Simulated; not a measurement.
Results of PBE (PAW) for fcc Pt.

A relaxed, unreconstructed slab of the (210) face has 20 atoms, two equal faces of 17.638 Å² each and an energy of -250456.1657 eV. A bulk cell of 10 atoms with the same orientation and in-plane k mesh has -125230.1833 eV. Energies are extrapolated to zero smearing.

Settings: plane-wave cutoff 500 eV, 16×16×1 k mesh (along the axes of the cell as run), Fermi–Dirac smearing 0.1 eV, scalar-relativistic PAW data made under PBE.

Worked out: γ = (E_slab − N E_bulk per atom)/2A = [-250456.1657 − 20 × (-125230.1833/10)]/(2 × 17.638) = 0.1191 eV/Å². With 16.022 J/m² per eV/Å² this is 1.91 J/m², or 2.10 eV per surface cell and face.
